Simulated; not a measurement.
Input (SVWN5/def2-TZVPD):

Input:
```yaml
crystal:
  periodic: [false, false, false]
  atoms:
    - {symbol: N, position_ang: [-0.00181269, 0.00359022, 1.22722463]}
    - {symbol: C, position_ang: [0.00162323, 1.08102868, 0.39732440]}
    - {symbol: C, position_ang: [-0.00280630, -1.07868549, 0.40363605]}
    - {symbol: C, position_ang: [0.00285416, 0.70543113, -0.95100856]}
    - {symbol: C, position_ang: [-0.00005088, -0.71098333, -0.94686916]}
    - {symbol: H, position_ang: [0.00308933, 2.08907821, 0.79989107]}
    - {symbol: H, position_ang: [-0.00547032, -2.08436240, 0.81208774]}
    - {symbol: H, position_ang: [0.00547332, 1.35944646, -1.81451217]}
    - {symbol: H, position_ang: [-0.00012480, -1.37003976, -1.80653539]}
basis:
  gaussian:
    orbitals: def2-TZVPD
hamiltonian:
  xc: {name: SVWN5}
total_charge: -1
output: {forces: true}
```

End of the output:

```
WARN dft: RAYON_NUM_THREADS=4 ignored (pool sized by the plan → 4); use --threads N
Functional definition: SVWN5
integrals: 0.11 GiB planned
1079 factors; their error is unknown
mean field: 1.08 GiB planned
mean field evaluation 1: about -5647.4960 eV, gradient 5.3e1 eV
mean field evaluation 2: about -5621.6132 eV, gradient 1.1e2 eV
mean field evaluation 4: about -5654.1749 eV, gradient 1.8e1 eV
mean field evaluation 8: about -5654.8508 eV, gradient 1.9e-2 eV
mean field evaluation 16: about -5654.8227 eV, gradient 1.4e-4 eV
mean field -5654.82266265 eV, -207.8108998761 hartree, gradient 1.5e-5 eV, S^2 0.000000; 0 other end points of the search recorded, 0 dependent functions left out
the calculation of the forces begins
reference -5654.82270655 eV, -207.8109014894 hartree; 18, 18 occupied and 203, 203 virtual orbitals, 1079 factors
Total energy: -5654.82270655 eV, -207.8109014894 hartree
Atom 0 at    -0.001813     0.003590     1.227225 Å, force     0.000628    -0.001244    -0.425347 eV/Å
Atom 1 at     0.001623     1.081029     0.397324 Å, force    -0.001115    -0.628116    -0.115212 eV/Å
Atom 2 at    -0.002806    -1.078685     0.403636 Å, force     0.001460     0.627432    -0.118881 eV/Å
Atom 3 at     0.002854     0.705431    -0.951009 Å, force    -0.001664    -0.462793     0.483398 eV/Å
Atom 4 at    -0.000051    -0.710983    -0.946869 Å, force     0.000240     0.465613     0.480685 eV/Å
Atom 5 at     0.003089     2.089078     0.799891 Å, force     0.000489     0.341554     0.141291 eV/Å
Atom 6 at    -0.005470    -2.084362     0.812088 Å, force    -0.000910    -0.340721     0.143285 eV/Å
Atom 7 at     0.005473     1.359446    -1.814512 Å, force     0.000905     0.228111    -0.295279 eV/Å
Atom 8 at    -0.000125    -1.370040    -1.806535 Å, force    -0.000034    -0.229835    -0.293940 eV/Å
Dipole moment:     0.000562    -0.001114    -0.380797 e Å
```
